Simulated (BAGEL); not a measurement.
# C4H4F+ (SMILES Cc1[cH+]c1F): HF/def2-SVP (density fitting with qzvpp-jkfit)

Aim: the energy change on altering one bond length of C4H4F+ at HF/def2-SVP (density fitting with qzvpp-jkfit), from 2 runs. 

Program for the calculation: BAGEL 1.2.2.

1 further run of the same task is left out (set aside as unsound or not needed).

## Step 1: The molecule

C4H4F+: 9 atoms, total charge +1, spin state singlet. SMILES: `Cc1[cH+]c1F`. The shape is that of a GFN2-xTB optimisation.

Bond lengths: C1–C2 1.426 Å, C2–C3 1.403 Å, C2–C4 1.397 Å, C3–C4 1.367 Å, C4–F5 1.265 Å, C1–H6 1.099 Å, C1–H7 1.091 Å, C1–H8 1.092 Å, C3–H9 1.072 Å. Some angles: C1–C2–C3 150.4°, C1–C2–C4 151.2°, C3–C2–C4 58.5°, C2–C3–C4 60.6°, C2–C4–C3 61.0°, C2–C4–F5 149.9°, C3–C4–F5 149.2°, C2–C1–H6 108.1°, C2–C1–H7 112.0°, C2–C1–H8 111.6°.

## Step 2: A single-point energy at HF/def2-SVP (density fitting with qzvpp-jkfit)

calc.json reads:

```json
{ "bagel": [

{
  "title": "molecule",
  "basis": "svp",
  "df_basis": "qzvpp-jkfit",
  "angstrom": "true",
  "geometry": [
    { "atom": "C", "xyz": [      -0.840770,      -0.622320,      -0.835870 ] },
    { "atom": "C", "xyz": [       0.058970,       0.022870,       0.062520 ] },
    { "atom": "C", "xyz": [       0.540840,       0.235220,       1.362490 ] },
    { "atom": "C", "xyz": [       1.109770,       0.907920,       0.316920 ] },
    { "atom": "F", "xyz": [       1.972280,       1.731870,      -0.104190 ] },
    { "atom": "H", "xyz": [      -1.743260,      -0.001290,      -0.920930 ] },
    { "atom": "H", "xyz": [      -0.426060,      -0.703660,      -1.842110 ] },
    { "atom": "H", "xyz": [      -1.169070,      -1.589210,      -0.449960 ] },
    { "atom": "H", "xyz": [       0.497300,       0.018600,       2.411130 ] }
  ]
},

{
  "title": "hf",
  "charge": 1
},

{
  "title": "print",
  "file": "orbitals.molden",
  "orbitals": "true"
}

]}
```

Launch:

```console
$ BAGEL_NUM_THREADS=1 BAGEL calc.json > calc.out
```

Log:

```text
* using 1 threads per process

  ===============================================================
  ===============================================================

  *** Geometry ***

  { "atom" : "C", "xyz" : [     -1.588825,     -1.176014,     -1.579565 ] },
  { "atom" : "C", "xyz" : [      0.111437,      0.043218,      0.118146 ] },
  { "atom" : "C", "xyz" : [      1.022039,      0.444501,      2.574733 ] },
  { "atom" : "C", "xyz" : [      2.097161,      1.715720,      0.598892 ] },
  { "atom" : "F", "xyz" : [      3.727069,      3.272760,     -0.196891 ] },
  { "atom" : "H", "xyz" : [     -3.294284,     -0.002438,     -1.740305 ] },
  { "atom" : "H", "xyz" : [     -0.805137,     -1.329725,     -3.481083 ] },
  { "atom" : "H", "xyz" : [     -2.209222,     -3.003172,     -0.850301 ] },
  { "atom" : "H", "xyz" : [      0.939761,      0.035149,      4.556375 ] },

  Number of auxiliary basis functions:      449

  Since a DF basis is specified, we compute 2- and 3-index integrals:
    o Being stored without compression. Storage requirement is 0.029 GB

  Number of basis functions:       90
  Number of electrons      :       37

    * METHOD: MOLECULE                             0.17

  *** RHF ***

  === Nuclear Repulsion ===
   152.8288977376

      * DIIS with orbital gradients will be used.

  === RHF iteration (svp) ===
      0       -252.55918076          0.01397822           0.05
      1       -252.66691779          0.00717538           0.05
      2       -252.69247884          0.00187241           0.05
      3       -252.69496880          0.00032483           0.05
      4       -252.69505903          0.00012114           0.05
      5       -252.69507191          0.00003720           0.05
      6       -252.69507354          0.00001609           0.05
      7       -252.69507379          0.00000459           0.05
      8       -252.69507382          0.00000198           0.05
      9       -252.69507382          0.00000094           0.05
     10       -252.69507382          0.00000032           0.05
     11       -252.69507382          0.00000012           0.05
     12       -252.69507382          0.00000005           0.05
     13       -252.69507382          0.00000002           0.05
     14       -252.69507382          0.00000001           0.05
    * SCF iteration converged.

    * Permanent dipole moment:
           (    0.771255,     0.718266,    -0.639591) a.u.

    * METHOD: HF                                   0.83

    * METHOD: PRINT                                0.01

  ===============================================================
```

Wall time 1.2 s (1 thread of Arm Neoverse V2, shared host); peak memory 0.12 GiB.

## Step 3: The distorted shape

input.json reads:

```json
{ "bagel": [

{
  "title": "molecule",
  "basis": "svp",
  "df_basis": "qzvpp-jkfit",
  "angstrom": true,
  "geometry": [
    { "atom": "C", "xyz": [   -1.048134,   -0.581648,   -0.332728 ] },
    { "atom": "C", "xyz": [   -0.148394,    0.063542,    0.565662 ] },
    { "atom": "C", "xyz": [    0.333476,    0.275892,    1.865632 ] },
    { "atom": "C", "xyz": [    0.902406,    0.948592,    0.820062 ] },
    { "atom": "F", "xyz": [    1.764916,    1.772542,    0.398952 ] },
    { "atom": "H", "xyz": [   -1.950624,    0.039382,   -0.417788 ] },
    { "atom": "H", "xyz": [   -0.426060,   -0.703660,   -1.842110 ] },
    { "atom": "H", "xyz": [   -1.376434,   -1.548538,    0.053182 ] },
    { "atom": "H", "xyz": [    0.289936,    0.059272,    2.914272 ] }
  ]
},
{
  "title": "hf",
  "charge": 1
},
{
  "title": "print",
  "file": "orbitals.molden",
  "orbitals": true
}

]}
```

Launch:

```console
$ BAGEL_NUM_THREADS=1 BAGEL input.json > input.out
```

Log:

```text
* using 1 threads per process

  ===============================================================
  ===============================================================

  *** Geometry ***

  { "atom" : "C", "xyz" : [     -1.980686,     -1.099155,     -0.628765 ] },
  { "atom" : "C", "xyz" : [     -0.280424,      0.120077,      1.068946 ] },
  { "atom" : "C", "xyz" : [      0.630178,      0.521360,      3.525534 ] },
  { "atom" : "C", "xyz" : [      1.705300,      1.792579,      1.549693 ] },
  { "atom" : "F", "xyz" : [      3.335208,      3.349619,      0.753910 ] },
  { "atom" : "H", "xyz" : [     -3.686145,      0.074421,     -0.789505 ] },
  { "atom" : "H", "xyz" : [     -0.805137,     -1.329725,     -3.481083 ] },
  { "atom" : "H", "xyz" : [     -2.601083,     -2.926313,      0.100499 ] },
  { "atom" : "H", "xyz" : [      0.547900,      0.112008,      5.507176 ] },

  Number of auxiliary basis functions:      449

  Since a DF basis is specified, we compute 2- and 3-index integrals:
    o Being stored without compression. Storage requirement is 0.029 GB

  Number of basis functions:       90
  Number of electrons      :       37

    * METHOD: MOLECULE                             0.18

  *** RHF ***

  === Nuclear Repulsion ===
   151.2165177578

      * DIIS with orbital gradients will be used.

  === RHF iteration (svp) ===
      0       -252.47265664          0.01361736           0.05
      1       -252.57926045          0.00716560           0.05
      2       -252.60490389          0.00184757           0.05
      3       -252.60750279          0.00028172           0.05
      4       -252.60758339          0.00012220           0.05
      5       -252.60759638          0.00003514           0.05
      6       -252.60759794          0.00001457           0.05
      7       -252.60759813          0.00000451           0.05
      8       -252.60759816          0.00000211           0.05
      9       -252.60759817          0.00000094           0.05
     10       -252.60759817          0.00000035           0.05
     11       -252.60759817          0.00000015           0.05
     12       -252.60759817          0.00000005           0.05
     13       -252.60759817          0.00000003           0.05
     14       -252.60759817          0.00000001           0.05
    * SCF iteration converged.

    * Permanent dipole moment:
           (    0.756649,     0.721665,    -0.590568) a.u.

    * METHOD: HF                                   0.89

    * METHOD: PRINT                                0.01

  ===============================================================
```

It took 1.2 s on 1 thread of Arm Neoverse V2, shared host; peak memory 0.12 GiB.

## Step 4: Outcome

At HF/def2-SVP (density fitting with qzvpp-jkfit):

| quantity | value |
| --- | --- |
| first shape: total energy | -252.69507 Eh |
| first shape: HOMO energy | -19.16 eV |
| first shape: LUMO energy | -3.13 eV |
| first shape: HOMO–LUMO gap | 16.04 eV |
| distorted shape: total energy | -252.60760 Eh |
| distorted shape: HOMO energy | -17.38 eV |
| distorted shape: LUMO energy | -3.35 eV |
| distorted shape: HOMO–LUMO gap | 14.04 eV |
| energy change with the C1–H7 bond stretched from 1.091 to 1.637 Å | 2.380 eV |

What this shows: With the C1–H7 bond stretched from 1.091 to 1.637 Å the energy rises by 2.38 eV (230 kJ/mol). The first shape isn't relaxed at this level, so the change isn't measured from a minimum.
